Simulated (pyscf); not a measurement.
## Four-centre exchange: `[CH3][CH2][SiH3]` + `[ClH]` → `[CH3][CH2][SiH3]` + `[ClH]`

Gas phase, singlet surface, charge 0. Bonds broken: C2–H13, H7–Cl12. Bonds formed: C2–H7, Cl12–H13. Single points on ωB97X-D3(BJ)/def2-SVP structures (PySCF, gas phase).

Transition state (Å):

```xyz
13

C     -0.3753     0.0399    -1.0765
C     -0.0284     0.7721     0.2241
Si    -1.5535     0.8409     1.4018
H     -0.2637    -1.0423    -0.9098
H      0.3094     0.3263    -1.8876
H     -1.4046     0.2416    -1.4118
H      0.4432     0.0744     1.1161
H      0.2700     1.8305     0.1536
H     -2.5569     1.6736     0.6854
H     -2.0617    -0.5403     1.5963
H     -1.1585     1.4680     2.6881
Cl     1.9869    -0.9556     1.4577
H      1.1381     0.3460     0.4244
```

One imaginary mode, 1526i cm⁻¹; descent along it reached the two sides named.

```csv
bond,change,reactant side (Å),saddle,product side
C2–H13,breaks,1.103,1.258,2.564
H7–Cl12,breaks,1.287,1.887,3.4
C2–H7,forms,3.2,1.227,1.106
Cl12–H13,forms,3.0,1.866,1.284
```

Electronic energies relative to the separated reactants (eV):

| level | barrier | reaction energy | reverse barrier |
|---|---|---|---|
| ωB97X-D3(BJ)/def2-TZVP | 2.40 | 0.00 | 2.40 |
| PBE/def2-TZVP | 2.06 | 0.00 | 2.06 |
| r²SCAN/def2-TZVP | 2.15 | 0.00 | 2.15 |
| B3LYP-D3(BJ)/def2-TZVP | 2.28 | 0.00 | 2.28 |
| PBE0-D3(BJ)/def2-TZVP | 2.17 | 0.00 | 2.17 |
| M06-2X/def2-TZVP | 2.36 | 0.00 | 2.36 |
| ωB97M-D3(BJ)/def2-TZVP | 2.37 | 0.00 | 2.37 |
| HF/def2-TZVP | 3.15 | 0.00 | 3.15 |

With ωB97M-D3(BJ)/def2-TZVP energies and thermal terms (ideal gas, 1 atm, RRHO with modes under 100 cm⁻¹ raised to 100, one conformer, R ln 2 for chiral ones without a mode under 150 cm⁻¹), in eV:

```json
[
 {"T (K)": "298", "ΔH‡": "2.30", "ΔG‡": "2.70", "ΔH": "0.00", "ΔG": "0.00"},
 {"T (K)": "600", "ΔH‡": "2.30", "ΔG‡": "3.11", "ΔH": "0.00", "ΔG": "0.00"},
 {"T (K)": "900", "ΔH‡": "2.32", "ΔG‡": "3.51", "ΔH": "0.00", "ΔG": "0.00"},
 {"T (K)": "1200", "ΔH‡": "2.34", "ΔG‡": "3.90", "ΔH": "0.00", "ΔG": "0.00"}
]
```

The same reactants have a lower exit, to H₃C–CH₂–SiH₂–Cl + H₂ (barrier +1.44 eV at ωB97M-D3(BJ)/def2-TZVP, against +2.37 eV here). H₃C–CH₂–SiH₃ lies 0.56 eV over its isomer H₃C–SiH₂–CH₃ (electronic energy, ωB97M-D3(BJ)/def2-TZVP). This is the saddle that the search found; another between the same sides may lie lower.
